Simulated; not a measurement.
# C6H6: the cost of one run

Method: the levels named in each step.

## 1. Starting point

Bond lengths: C1–C2 1.293 Å, C2–C3 1.305 Å, C3–C4 1.456 Å, C4–C5 1.305 Å, C5–C6 1.293 Å, C1–H7 1.079 Å, C1–H8 1.080 Å, C3–H9 1.083 Å, C4–H10 1.083 Å, C6–H11 1.079 Å, C6–H12 1.080 Å. Angles: C1–C2–C3 179.2°, C2–C1–H7 121.9°, C2–C1–H8 121.9°, H7–C1–H8 116.2°, C2–C3–C4 123.3°, C2–C3–H9 120.0°, C4–C3–H9 116.6°, C3–C4–C5 123.3°, C3–C4–H10 116.6°, C5–C4–H10 120.0°, C4–C5–C6 179.2°, C5–C6–H11 121.9°, C5–C6–H12 121.9°, H11–C6–H12 116.2°.

Structure file:

```xyz
12

C    -3.0331   -0.1443    0.3378
C    -1.8005   -0.1771   -0.0513
C    -0.5518   -0.2050   -0.4281
C     0.5519    0.2037    0.4285
C     1.8004    0.1777    0.0510
C     3.0330    0.1450   -0.3381
H    -3.6546    0.7258    0.1922
H    -3.5032   -0.9906    0.8161
H    -0.2933   -0.5438   -1.4234
H     0.2934    0.5428    1.4237
H     3.5032    0.9906   -0.8161
H     3.6546   -0.7258   -0.1922
```

## 2. A rough first relaxation, PBE-D4/def2-SVP

File input.yaml:

```yaml
crystal:
  periodic: [false, false, false]
  atoms:
    - { symbol: C, position_ang: [-3.03306, -0.14427, 0.33785] }
    - { symbol: C, position_ang: [-1.80049, -0.17708, -0.05127] }
    - { symbol: C, position_ang: [-0.55178, -0.205, -0.42808] }
    - { symbol: C, position_ang: [0.5519, 0.20371, 0.42855] }
    - { symbol: C, position_ang: [1.80043, 0.17768, 0.05105] }
    - { symbol: C, position_ang: [3.033, 0.14499, -0.33811] }
    - { symbol: H, position_ang: [-3.65462, 0.7258, 0.19221] }
    - { symbol: H, position_ang: [-3.50325, -0.99055, 0.81608] }
    - { symbol: H, position_ang: [-0.29332, -0.54383, -1.42336] }
    - { symbol: H, position_ang: [0.29341, 0.5428, 1.42374] }
    - { symbol: H, position_ang: [3.50325, 0.99055, -0.81608] }
    - { symbol: H, position_ang: [3.65462, -0.7258, -0.19221] }
basis:
  gaussian: { orbitals: def2-SVP }
hamiltonian:
  xc: pbe
  dispersion: d4
relax:
  f_tol: 0.03
  max_steps: 200
```

Started as:

```
> dft run input.yaml --threads 8 --pin off --max-ram 22528MiB --backend cpu --events-out ev --progress --plain --runs-dir out
```

**Question.** How long does this run take on 8 threads of Intel Xeon at 2.50GHz (Skylake/Cascade Lake), shared host, and how much memory does it need?

About 18 s, with a peak of 0.16 GiB.
